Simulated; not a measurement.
# Volume per atom (Å³) in related cells

A. Hf (hcp, P6₃/mmc)
B. Ta (bcc, Im-3m)
C. W (bcc, Im-3m)
D. Re (hcp, P6₃/mmc)
E. Os (hcp, P6₃/mmc)
F. Ir (fcc, Fm-3m)
G. Pt (fcc, Fm-3m)
H. Au (fcc, Fm-3m)

Computed with an electronic-structure code (plane waves, PAW), the program's default PAW set. Each column's cells are at rest at that level. Cells are local rest points, mostly with their start's symmetry.

| system | PBE | r2SCAN (own geometry) |
|---|---|---|
| A | 22.55 | 22.36 |
| B | 18.30 | 18.07 |
| C | 16.14 | 15.91 |
| D | 14.96 | 14.70 |
| E | 14.28 | 14.02 |
| F | 14.51 | 14.21 |
| G | 15.67 | 15.31 |
| H | 17.97 | 17.54 |

With PBE the value is lowest for E and highest for A. With r2SCAN (own geometry) the value is lowest for E and highest for A.

The program is a first-principles code.
